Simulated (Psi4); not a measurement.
# C4H8O (ethyl vinyl ether) at M06-2X/cc-pVDZ

What is the energy change on altering one bond length of C4H8O (ethyl vinyl ether) at M06-2X/cc-pVDZ? 

The results are computed with Psi4 1.11.

## 1. The structure to begin with

C4H8O: 13 atoms, total charge 0, spin state singlet. SMILES: `C=COCC`. The shape is that of a PBE0-D4/def2-TZVP optimisation. This is one conformer, not always the lowest.

Bond lengths: C1–C2 1.330 Å, C2–O3 1.343 Å, O3–C4 1.415 Å, C4–C5 1.506 Å, C1–H6 1.081 Å, C1–H7 1.081 Å, C2–H8 1.085 Å, C4–H9 1.098 Å, C4–H10 1.097 Å, C5–H11 1.091 Å, C5–H12 1.092 Å, C5–H13 1.092 Å. Some angles: C1–C2–O3 128.2°, C2–O3–C4 116.8°, O3–C4–C5 108.2°, C1–C2–H8 121.6°, O3–C2–H8 110.2°, C2–C1–H6 118.6°, C2–C1–H7 123.6°, O3–C4–H9 109.3°, O3–C4–H10 109.3°, C5–C4–H9 111.2°.

## 2. Energy and gradient at M06-2X/cc-pVDZ

Contents of job.json:

```json
{
  "schema_name": "qcschema_input",
  "schema_version": 1,
  "molecule": {
    "schema_name": "qcschema_molecule",
    "schema_version": 2,
    "symbols": ["C", "C", "O", "C", "C", "H", "H", "H", "H", "H", "H", "H", "H"],
    "geometry": [-2.8041646, -0.03155843, 3.11578043, -1.53256789, -1.89067099, 1.99914127, 0.15061117, -1.72475303, 0.10658055, 0.65951442, 0.72300922, -0.84225093, 2.58004308, 0.48584859, -2.92813063, -4.09711521, -0.50039948, 4.62586058, -2.61840452, 1.93621339, 2.59894034, -1.76651598, -3.84653753, 2.56870472, -1.10284417, 1.56752782, -1.53672528, 1.36627199, 1.92015072, 0.69655305, 4.32841769, -0.34903242, -2.22061717, 1.86100229, -0.70335606, -4.45238372, 3.01430214, 2.34798471, -3.70367423],
    "molecular_charge": 0,
    "molecular_multiplicity": 1,
    "fix_symmetry": "c1"
  },
  "driver": "gradient",
  "model": {
    "method": "m06-2x",
    "basis": "cc-pVDZ"
  },
  "keywords": {
    "puream": true,
    "e_convergence": 1e-09,
    "d_convergence": 1e-08,
    "scf_type": "pk",
    "dft_radial_points": 99,
    "dft_spherical_points": 590,
    "scf_properties": ["DIPOLE", "QUADRUPOLE", "WIBERG_LOWDIN_INDICES"]
  }
}
```

Started as:

```bash
psi4 --qcschema job.json -n 1 --memory 1600MB
```

stdout:

```text
[...]
  Running in c1 symmetry.
[...]
  Nuclear repulsion =  177.646947632675449
[...]
  Multiplicity = 1
[...]
  Nalpha       = 20
  Nbeta        = 20
[...]
    Number of basis functions: 110
[...]
   @RKS iter   1:  -232.10043580788840   -3.57532e-01   5.96074e-03 ADIIS/DIIS
[...]
   @RKS iter  12:  -232.33509726197843   -6.13909e-12   8.15460e-09 DIIS
[...]
    Orbital Energies [Eh]
    ---------------------
    Doubly Occupied:
       1A    -19.661542     2A    -10.598893     3A    -10.598148
       4A    -10.542707     5A    -10.526380     6A     -1.191587
       7A     -0.880107     8A     -0.826388     9A     -0.731280
      10A     -0.642703    11A     -0.579739    12A     -0.559056
      13A     -0.541061    14A     -0.463285    15A     -0.459290
      16A     -0.452551    17A     -0.428809    18A     -0.396816
      19A     -0.392013    20A     -0.284141
[...]
  @RKS Final Energy:  -232.33509726197843
   => Energetics <=
    Nuclear Repulsion Energy =            177.6469476326754489
    One-Electron Energy =                -665.2634140997265604
    Two-Electron Energy =                 271.2936848667958998
    DFT Exchange-Correlation Energy =     -16.0123156617232354
    Empirical Dispersion Energy =           0.0000000000000000
    VV10 Nonlocal Energy =                  0.0000000000000000
    Total Energy =                       -232.3350972619784329
[...]
 Multipole Moments:
 ------------------------------------------------------------------------------------
     Multipole            Electronic (a.u.)      Nuclear  (a.u.)        Total (a.u.)
 ------------------------------------------------------------------------------------
 L = 1.  Multiply by 2.5417464519 to convert [e a0] to [Debye]
 Dipole X            :         -0.9311384            1.0272151            0.0960767
 Dipole Y            :         -2.7174307            3.0330064            0.3155757
 Dipole Z            :          1.4547067           -1.6099315           -0.1552248
 Magnitude           :                                                    0.3645730
 L = 2.  Multiply by 1.3450342976 to convert [e a0^2] to [Debye ang]
 Quadrupole XX       :       -188.5064758          164.6779727          -23.8285031
 Quadrupole XY       :        -32.7147130           33.5013007            0.7865877
[...]
  -Total Gradient:
     Atom            X                  Y                   Z
    ------   -----------------  -----------------  -----------------
       1        0.001429664549    -0.002150706565    -0.001279804295
       2       -0.000482272415     0.000711219334     0.000360384916
       3       -0.004670784550     0.002462311266     0.004777768924
       4        0.000781681946     0.002031589168    -0.001059248809
       5        0.000067005036    -0.000443286342    -0.000003922123
       6        0.003371140635     0.001540849412    -0.003948127671
       7       -0.000886330891    -0.005376302006     0.001849159005
       8        0.000454938519     0.004916449304    -0.001255198891
       9        0.004062967528    -0.001954361534     0.001419696800
      10       -0.001483415534    -0.002763928526    -0.003617381781
      11       -0.003735993292     0.002191785616    -0.002078588252
      12        0.002032684303     0.003001527760     0.003126417091
[...]
```

Wall time 58 s (1 thread of AMD EPYC 9R45 (Zen 5), shared host); peak memory 0.61 GiB.

## 3. The distorted shape: the energy at M06-2X/cc-pVDZ

Contents of input.inp:

```
memory 1600 mb

molecule geom {
  0 1
  C     -1.498648    -0.172932     1.689835
  C     -0.825748    -1.156732     1.098935
  O      0.064952    -1.068932     0.097435
  C      0.334252     0.226368    -0.404665
  C      1.350552     0.100868    -1.508465
  H     -2.182848    -0.421032     2.488935
  H     -1.385600     1.024600     1.375300
  H     -0.949548    -2.191732     1.400335
  H     -0.598348     0.673268    -0.772165
  H      0.708252     0.859868     0.409635
  H      2.275752    -0.340932    -1.134065
  H      0.970052    -0.528432    -2.315065
  H      1.580352     1.086268    -1.918865
  symmetry c1
}

set globals {
  basis                cc-pVDZ
  reference            rks
  puream               true
  e_convergence        1e-09
  d_convergence        1e-08
  scf_type             pk
  dft_radial_points    99
  dft_spherical_points 590
}

e, wfn = energy("m06-2x", return_wfn=True)
```

Started as:

```bash
psi4 input.inp input.out -n 1
```

input.out:

```text
[...]
  Running in c1 symmetry.
[...]
  Nuclear repulsion =  177.102022109636152
[...]
  Multiplicity = 1
[...]
  Nalpha       = 20
  Nbeta        = 20
[...]
    Number of basis functions: 110
[...]
   @RKS iter   1:  -232.09173885760208   -4.03343e-01   5.87371e-03 DIIS/ADIIS
[...]
   @RKS iter  12:  -232.32312494274834   -3.29692e-12   8.31327e-09 DIIS
[...]
    Orbital Energies [Eh]
    ---------------------
    Doubly Occupied:
       1A    -19.661659     2A    -10.599562     3A    -10.598256
       4A    -10.542268     5A    -10.540960     6A     -1.191652
       7A     -0.879643     8A     -0.823317     9A     -0.729293
      10A     -0.639064    11A     -0.573082    12A     -0.558695
      13A     -0.536623    14A     -0.459211    15A     -0.457717
      16A     -0.451663    17A     -0.421547    18A     -0.393164
      19A     -0.391836    20A     -0.284666
[...]
  @RKS Final Energy:  -232.32312494274834
   => Energetics <=
    Nuclear Repulsion Energy =            177.1020221096361524
    One-Electron Energy =                -664.2140899516454056
    Two-Electron Energy =                 270.7783460225359704
    DFT Exchange-Correlation Energy =     -15.9894031232750446
    Empirical Dispersion Energy =           0.0000000000000000
    VV10 Nonlocal Energy =                  0.0000000000000000
    Total Energy =                       -232.3231249427483363
[...]
 Multipole Moments:
 ------------------------------------------------------------------------------------
     Multipole            Electronic (a.u.)      Nuclear  (a.u.)        Total (a.u.)
 ------------------------------------------------------------------------------------
 L = 1.  Multiply by 2.5417464519 to convert [e a0] to [Debye]
 Dipole X            :         -0.9498247            1.0394929            0.0896683
 Dipole Y            :         -2.8674007            3.1630708            0.2956701
 Dipole Z            :          1.4991381           -1.6440935           -0.1449554
 Magnitude           :                                                    0.3412818
[...]
```

Wall time 48 s (1 thread of AMD EPYC 9R45 (Zen 5), shared host); peak memory 0.6 GiB.

## 4. Results

Level: M06-2X/cc-pVDZ.

| quantity | value |
| --- | --- |
| first shape: total energy | -232.33510 Eh |
| first shape: dipole moment | 0.93 D |
| first shape: HOMO energy | -7.73 eV |
| first shape: LUMO energy | 2.29 eV |
| first shape: HOMO–LUMO gap | 10.02 eV |
| first shape: largest force on an atom | 0.366 eV/Å |
| distorted shape: total energy | -232.32312 Eh |
| distorted shape: dipole moment | 0.87 D |
| distorted shape: HOMO energy | -7.75 eV |
| distorted shape: LUMO energy | 2.29 eV |
| distorted shape: HOMO–LUMO gap | 10.03 eV |
| energy change with the C1–H7 bond stretched from 1.081 to 1.243 Å | 0.326 eV |

What this shows: With the C1–H7 bond stretched from 1.081 to 1.243 Å the energy rises by 0.33 eV (7.5 kcal/mol). The first shape isn't relaxed at this level, so the change isn't measured from a minimum. The largest force (first shape) is 0.37 eV/Å: the shape isn't a stationary point for this species at this level.
